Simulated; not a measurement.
# [CF3]+ (SMILES F[C+](F)F): RPA@PBE/STO-3G

Aim: the vertical electron affinity of [CF3]+ at RPA@PBE/STO-3G, from 2 runs. 

The results are computed with an electronic-structure code.

5 further runs of the same task are left out: 5 that didn't finish.

## Step 1: The structure to begin with

The species is [CF3]+ (4 atoms), meant as a singlet with charge +1. As SMILES, `F[C+](F)F`. The coordinates come from a PBE0-D4/def2-TZVP relaxation.

Bond lengths: F1–C2 1.230 Å, C2–F3 1.230 Å, C2–F4 1.230 Å. Angles: F1–C2–F3 120.0°, F1–C2–F4 120.0°, F3–C2–F4 120.0°.

## Step 2: The energy at RPA@PBE/STO-3G

File molecule.yaml:

```yaml
crystal:
  periodic: [false, false, false]
  atoms:
    - {symbol: F, position_ang: [0.698600, -0.114600, 1.005400]}
    - {symbol: C, position_ang: [0.000000, 0.000000, -0.000000]}
    - {symbol: F, position_ang: [-0.609500, -0.973400, -0.439400]}
    - {symbol: F, position_ang: [-0.089000, 1.088000, -0.566000]}
basis:
  gaussian: {orbitals: STO-3G}
correlation: {method: rpa, frozen_orbitals: {C: 1, F: 1}}
total_charge: 1
hamiltonian: {xc: pbe}
accuracy: high
```

Run with:

```console
$ dft run molecule.yaml --threads 1 --pin off --max-ram 2610MiB --events-out events.jsonl --progress --plain --runs-dir runs
```

The log of the run:

```text
Warning: RAYON_NUM_THREADS=1 ignored (pool sized by the plan → 1); use --threads N
Functional definition: PBE
  name "PBE"
  parameter kappa = 0.804
  parameter beta = 0.06672455060314922
  exchange = pbe_x(kappa = kappa, mu = beta*pi^2/3)
  correlation = pbe_c(beta = beta)
369 factors; integrals over basis functions are off by at most 3.3e-8 eV
mean field evaluation 1: about -9037.1359 eV, gradient 2.7e1 eV
mean field evaluation 2: about -9037.0791 eV, gradient 2.7e1 eV
mean field evaluation 4: about -9039.2524 eV, gradient 4.2e-1 eV
mean field evaluation 8: about -9039.2525 eV, gradient 2.1e-3 eV
mean field evaluation 16: about -9039.2525 eV, gradient 1.9e-8 eV
mean field -9039.25251097 eV, -332.1864027526 hartree, gradient 1.9e-8 eV, S^2 0.000000; 0 other end points of the search recorded, 0 dependent functions left out
4 core orbitals not correlated: weight in the atoms' cores, before any rotation towards them, 1.000 or more for the frozen orbitals, at most 0.000 for the correlated occupied ones
reference -9011.42979276 eV, -331.1639367174 hartree; 12, 12 occupied and 4, 4 virtual orbitals, 369 factors
Total energy: -9019.38671990 eV, -331.4563483964 hartree
```

Wall time 1.3 s (1 thread of Arm Neoverse V2, shared host); peak memory 0.095 GiB.

## Step 3: Doublet neutral CF3 at the same level

File job.yaml:

```yaml
crystal:
  periodic: [false, false, false]
  atoms:
    - {symbol: F, position_ang: [0.698600, -0.114600, 1.005400]}
    - {symbol: C, position_ang: [0.000000, 0.000000, -0.000000]}
    - {symbol: F, position_ang: [-0.609500, -0.973400, -0.439400]}
    - {symbol: F, position_ang: [-0.089000, 1.088000, -0.566000]}
basis:
  gaussian:
    orbitals: STO-3G
magnetization:
  spin_polarized: true
  initial_magnetization: 1
hamiltonian:
  xc: pbe
correlation:
  method: rpa
  frozen_orbitals: {C: 1, F: 1}
accuracy: high
```

Run with:

```console
$ dft run job.yaml --threads 1 --pin off --max-ram 2610MiB --events-out events.jsonl --progress --plain --runs-dir runs
```

The log of the run, cut to the lines that bear on the results:

```text
Warning: RAYON_NUM_THREADS=1 ignored (pool sized by the plan → 1); use --threads N
[... 6 set-up lines as earlier in the session ...]
369 factors; integrals over basis functions are off by at most 3.3e-8 eV
mean field evaluation 1: about -9042.4789 eV, gradient 7.5e0 eV
mean field evaluation 2: about -9042.4388 eV, gradient 7.5e0 eV
mean field evaluation 4: about -9042.8011 eV, gradient 6.6e-1 eV
mean field evaluation 8: about -9042.8029 eV, gradient 1.2e-3 eV
mean field -9042.80288887 eV, -332.3168767340 hartree, gradient 4.3e-8 eV, S^2 0.750705; 0 other end points of the search recorded, 0 dependent functions left out
4 core orbitals not correlated: weight in the atoms' cores, before any rotation towards them, 1.000 or more for the frozen orbitals, at most 0.000 for the correlated occupied ones
reference -9016.65043180 eV, -331.3557916633 hartree; 13, 12 occupied and 3, 4 virtual orbitals, 369 factors
Total energy: -9021.89119260 eV, -331.5483860705 hartree
```

Run time: 1.6 s. Hardware: 1 thread of Arm Neoverse V2, shared host; peak memory 0.13 GiB.

## Step 4: Summary of results

At RPA@PBE/STO-3G, 4 core orbitals frozen:

| quantity | value |
| --- | --- |
| singlet [CF3]+: total energy | -331.45635 Eh |
| singlet [CF3]+: RPA correlation energy (valence) | -292.4 mEh |
| doublet neutral CF3: total energy | -331.54839 Eh |
| doublet neutral CF3: RPA correlation energy (valence) | -192.6 mEh |
| doublet neutral CF3: ⟨S²⟩ of the reference determinant | 0.751 |
| vertical electron affinity (to the doublet neutral) | 2.504 eV |

**Reading.** At fixed nuclei the extra electron is bound by 2.50 eV (58 kcal/mol). In a minimal basis such a difference can be off by several eV, whatever the method.
